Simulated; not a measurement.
# AlO (oxoaluminum) at 6 levels

Wanted: a comparison of 6 runs (U-r2SCAN0/6-31G, U-wB97M-V/6-31G, UCAM-B3LYP/6-31G, UHSE06/6-31G, USVWN5/3-21G, UMP2/6-31G) of AlO (oxoaluminum). 

The results are computed with an electronic-structure code.

48 further runs of the same task are left out: 2 that didn't finish, 46 set aside as unsound or not needed.

## Step 1: The molecule

AlO has 2 atoms, charge 0, and is taken as a doublet. SMILES: `[O]=[Al]`. The Al2–O1 distance was set to 4.050 Å, away from the relaxed value.

## Step 2: The energy at U-r2SCAN0/6-31G (run 1)

Contents of input.yaml:

```yaml
crystal:
  periodic: [false, false, false]
  atoms:
    - {symbol: O, position_ang: [0.000000, -0.000000, -2.454730]}
    - {symbol: Al, position_ang: [-0.000000, 0.000000, 1.594970]}
basis:
  gaussian: {orbitals: 6-31G}
magnetization: {spin_polarized: true, initial_magnetization: 1}
hamiltonian: {xc: {name: r2SCAN0}}
accuracy: high
```

Command:

```
$ dft run input.yaml --threads 1 --pin off --max-ram 3480MiB --events-out events.jsonl --progress --plain --runs-dir runs
```

Output:

```text
Warning: RAYON_NUM_THREADS=1 ignored (pool sized by the plan → 1); use --threads N
Functional definition: r2SCAN0
  name "r2SCAN0"
  parameter a = 0.25
  parameter k0 = 0.174
  parameter k1 = 0.065
  parameter a1 = 4.9479
  exchange = (1 - a)*r2scan_x(k0 = k0, k1 = k1, a1 = a1) + a*exact_x
  correlation = r2scan_c
373 factors; integrals over basis functions are off by at most 4.0e-9 eV
mean field evaluation 1: about -8601.5175 eV, gradient 5.8e1 eV
mean field evaluation 2: about -8182.7388 eV, gradient 5.8e1 eV
mean field evaluation 4: about -8573.4885 eV, gradient 9.6e1 eV
mean field evaluation 8: about -8633.3747 eV, gradient 3.9e0 eV
mean field evaluation 16: about -8634.9863 eV, gradient 1.4e-1 eV
mean field evaluation 32: about -8635.1925 eV, gradient 1.1e-4 eV
mean field evaluation 64: about -8601.5175 eV, gradient 5.8e1 eV
mean field evaluation 96: about -8635.0166 eV, gradient 1.8e0 eV
mean field evaluation 128: about -8635.1859 eV, gradient 3.4e-1 eV
mean field -8635.19246696 eV, -317.3374700170 hartree, gradient 1.9e-9 eV, S^2 1.550707; 7 other end points of the search recorded, 0 dependent functions left out
reference -8635.19247016 eV, -317.3374701348 hartree; 11, 10 occupied and 11, 12 virtual orbitals, 373 factors
Total energy: -8635.19247016 eV, -317.3374701348 hartree
```

Run time: 17 s. Hardware: 1 thread of Intel Xeon Platinum 8488C (Sapphire Rapids), shared host; peak memory 0.2 GiB.

## Step 3: The energy at U-wB97M-V/6-31G (run 2)

Contents of input.yaml:

```yaml
crystal:
  periodic: [false, false, false]
  atoms:
    - {symbol: O, position_ang: [0.000000, -0.000000, -2.454730]}
    - {symbol: Al, position_ang: [-0.000000, 0.000000, 1.594970]}
basis:
  gaussian:
    orbitals: 6-31G
total_charge: 0
magnetization:
  spin_polarized: true
  initial_magnetization: 1
hamiltonian:
  xc: {name: wB97M-V}
accuracy: high
```

Command:

```
$ dft run input.yaml --threads 1 --pin off --max-ram 3480MiB --events-out events.jsonl --progress --plain --runs-dir runs
```

Output:

```text
Warning: RAYON_NUM_THREADS=1 ignored (pool sized by the plan → 1); use --threads N
Functional definition: wB97M-V
  name "wB97M-V"
  parameter omega = 0.3/bohr
  parameter cx = 0.15
  parameter cx01 = 1.007
  parameter cx10 = 0.259
  parameter css00 = 0.443
  parameter css04 = -1.437
  parameter css10 = -4.535
  parameter css20 = -3.390
  parameter css43 = 4.278
  parameter cos00 = 1.000
  parameter cos10 = 1.358
  parameter cos20 = 2.924
  parameter cos21 = -8.812
  parameter cos60 = -1.390
  parameter cos61 = 9.142
  parameter b = 6.0
  parameter c = 0.01
  gx(w, u) = 1 - cx + cx01*u + cx10*w
  gss(w, u) = css00 + css04*u^4 + css10*w + css20*w^2 + css43*w^4*u^3
  gos(w, u) = cos00 + cos10*w + (cos20 + cos21*u)*w^2 + (cos60 + cos61*u)*w^6
  exchange = spin_sum(e_x_unif_sr(omega)*gx(b97_w, b97_u_x)) + cx*exact_x_sr(omega) + exact_x_lr(omega)
  correlation = spin_sum(e_c_pw_mod_same_spin*gss(b97_w, b97_u_same))
      + integral(e_c_pw_mod_opposite_spin*gos(b97_w_opposite, b97_u_opposite)) + vv10(b, c)
373 factors; integrals over basis functions are off by at most 4.0e-9 eV
172 factors; integrals over basis functions are off by at most 1.7e-9 eV
mean field evaluation 1: about -8629.4480 eV, gradient 3.1e1 eV
mean field evaluation 2: about -8444.0736 eV, gradient 7.7e1 eV
mean field evaluation 4: about -8630.2949 eV, gradient 2.9e1 eV
mean field evaluation 8: about -8634.8655 eV, gradient 5.7e0 eV
mean field evaluation 16: about -8636.0241 eV, gradient 1.7e0 eV
mean field evaluation 32: about -8636.3302 eV, gradient 1.8e-5 eV
mean field evaluation 64: about -8636.1184 eV, gradient 2.2e-3 eV
mean field evaluation 96: about -8636.0458 eV, gradient 3.9e0 eV
mean field -8636.33015348 eV, -317.3792792254 hartree, gradient 1.5e-8 eV, S^2 1.548519; 8 other end points of the search recorded, 0 dependent functions left out
reference -8636.33015637 eV, -317.3792793319 hartree; 11, 10 occupied and 11, 12 virtual orbitals, 373 factors
Total energy: -8636.33015637 eV, -317.3792793319 hartree
```

Wall time 61 s (1 thread of Intel Xeon Platinum 8488C (Sapphire Rapids), shared host); peak memory 0.39 GiB.

Runs 3 to 4 aren't shown in full; the table further down has their settings and results.

## Step 4: The energy at USVWN5/3-21G (run 5)

Contents of run.yaml:

```yaml
crystal:
  periodic: [false, false, false]
  atoms:
    - {symbol: O, position_ang: [0.000000, -0.000000, -2.454730]}
    - {symbol: Al, position_ang: [-0.000000, 0.000000, 1.594970]}
basis:
  gaussian:
    orbitals: 3-21G.json
accuracy: high
magnetization:
  spin_polarized: true
  initial_magnetization: 1
hamiltonian:
  xc: {name: SVWN5}
```

The basis set 3-21G is read from a file made from the Basis Set Exchange's data (not shown).

Command:

```
$ dft run run.yaml --threads 1 --pin off --max-ram 3480MiB --events-out events.jsonl --progress --plain --runs-dir runs
```

Output:

```text
Warning: RAYON_NUM_THREADS=1 ignored (pool sized by the plan → 1); use --threads N
Functional definition: SVWN5
  name "SVWN5"
  exchange = slater_x
  correlation = vwn5_c
376 factors; integrals over basis functions are off by at most 6.0e-9 eV
mean field evaluation 1: about -8525.4206 eV, gradient 5.7e1 eV
mean field evaluation 2: about -8092.5047 eV, gradient 6.4e1 eV
mean field evaluation 4: about -8462.8301 eV, gradient 1.3e2 eV
mean field evaluation 8: about -8545.9978 eV, gradient 2.1e0 eV
mean field evaluation 16: about -8546.5978 eV, gradient 6.3e-1 eV
mean field evaluation 32: about -8493.0079 eV, gradient 7.5e1 eV
mean field evaluation 64: about -8546.3471 eV, gradient 1.7e-1 eV
mean field evaluation 96: about -8546.8238 eV, gradient 2.4e-5 eV
mean field evaluation 128: about -8546.8238 eV, gradient 2.0e-8 eV
mean field evaluation 160: about -8546.5071 eV, gradient 2.3e-1 eV
mean field evaluation 192: about -8545.8566 eV, gradient 5.0e0 eV
mean field evaluation 224: about -8546.3913 eV, gradient 4.3e0 eV
mean field evaluation 256: about -8546.6575 eV, gradient 1.6e-2 eV
mean field -8546.82380006 eV, -314.0899814071 hartree, gradient 3.3e-8 eV, S^2 1.386912; 17 other end points of the search recorded, 0 dependent functions left out
reference -8546.82380229 eV, -314.0899814889 hartree; 11, 10 occupied and 11, 12 virtual orbitals, 376 factors
Total energy: -8546.82380229 eV, -314.0899814889 hartree
```

Run time: 3.6 s. Hardware: 1 thread of Intel Xeon Platinum 8488C (Sapphire Rapids), shared host; peak memory 0.11 GiB.

## Step 5: A single-point energy at UMP2/6-31G (run 6)

Contents of input.yaml:

```yaml
basis:
  gaussian:
    orbitals: 6-31G
crystal:
  periodic: [false, false, false]
  atoms:
    - {symbol: O, position_ang: [0.000000, -0.000000, -2.454730]}
    - {symbol: Al, position_ang: [-0.000000, 0.000000, 1.594970]}
magnetization:
  spin_polarized: true
  initial_magnetization: 1
correlation:
  method: mp2
  frozen_orbitals: {Al: 5, O: 1}
accuracy: high
```

Command:

```
$ dft run input.yaml --threads 1 --pin off --max-ram 3480MiB --events-out events.jsonl --progress --plain --runs-dir runs
```

Output:

```text
Warning: RAYON_NUM_THREADS=1 ignored (pool sized by the plan → 1); use --threads N
Functional definition: HF
  name "HF"
  exchange = exact_x
  correlation = 0
373 factors; integrals over basis functions are off by at most 4.0e-9 eV
mean field evaluation 1: about -8611.0356 eV, gradient 2.0e1 eV
mean field evaluation 2: about -8611.0367 eV, gradient 2.0e1 eV
mean field evaluation 4: about -8612.9694 eV, gradient 4.3e0 eV
mean field evaluation 8: about -8613.0804 eV, gradient 3.7e0 eV
mean field evaluation 16: about -8616.0813 eV, gradient 2.2e-1 eV
mean field evaluation 32: about -8616.0959 eV, gradient 4.3e-5 eV
mean field evaluation 64: about -8616.0816 eV, gradient 1.6e-3 eV
mean field evaluation 96: about -8616.0816 eV, gradient 2.0e-8 eV
mean field evaluation 128: about -8616.0651 eV, gradient 7.5e-2 eV
mean field evaluation 160: about -8616.0856 eV, gradient 5.7e-1 eV
mean field evaluation 192: about -8616.0859 eV, gradient 9.0e-2 eV
mean field evaluation 224: about -8616.0958 eV, gradient 6.5e-2 eV
mean field evaluation 256: about -8616.0765 eV, gradient 9.7e-3 eV
mean field evaluation 288: about -8614.8950 eV, gradient 2.3e-2 eV
mean field evaluation 320: about -8616.0626 eV, gradient 2.5e-4 eV
mean field evaluation 352: about -8614.8678 eV, gradient 8.7e-1 eV
mean field evaluation 384: about -8616.0626 eV, gradient 4.8e-4 eV
mean field evaluation 416: about -8612.6325 eV, gradient 6.1e-1 eV
mean field evaluation 448: about -8612.5724 eV, gradient 7.4e-1 eV
mean field evaluation 480: about -8612.4131 eV, gradient 5.3e0 eV
mean field -8616.09588551 eV, -316.6356835929 hartree, gradient 2.9e-8 eV, S^2 1.753434; 23 other end points of the search recorded, 0 dependent functions left out
6 core orbitals not correlated: weight in the atoms' cores, before any rotation towards them, 1.000 or more for the frozen orbitals, at most 0.000 for the correlated occupied ones
reference -8616.09588551 eV, -316.6356835929 hartree; 5, 4 occupied and 11, 12 virtual orbitals, 373 factors
second order -1.82662244 eV of doubles, -0.00000000 eV of singles
Total energy: -8617.92250795 eV, -316.7028107294 hartree
```

It took 1.6 s on 1 thread of Intel Xeon Platinum 8488C (Sapphire Rapids), shared host.

## Step 6: The series

```csv
run,level,frozen core orbitals,energy (Eh),⟨S²⟩,wall time
1,U-r2SCAN0/6-31G,–,-317.337470,1.551,17 s
2,U-wB97M-V/6-31G,–,-317.379279,1.549,61 s
3,UCAM-B3LYP/6-31G,–,-317.391447,1.536,8.4 s
4,UHSE06/6-31G,–,-317.216058,1.489,9.9 s
5,USVWN5/3-21G,–,-314.089981,1.387,3.6 s
6,UMP2/6-31G,6,-316.702811,1.753,1.6 s
```

## Step 7: Summary of results

| quantity | value |
| --- | --- |
| run 6: total energy | -316.70281 Eh |
| run 6: correlation energy (6 core orbitals frozen) | -67.1 mEh |
| run 6: ⟨S²⟩ of the reference determinant | 1.753 |

**Reading.** Totals of different functionals can't be ranked against each other. Spin contamination of the reference: run 6 ⟨S²⟩ = 1.75, run 1 ⟨S²⟩ = 1.55, run 2 ⟨S²⟩ = 1.55, run 3 ⟨S²⟩ = 1.54, run 4 ⟨S²⟩ = 1.49, run 5 ⟨S²⟩ = 1.39. Where it is this large, the reference is a mixture of spin states, and values that rest on it are in doubt. All runs together took 1.7 min, the longest 61 s.
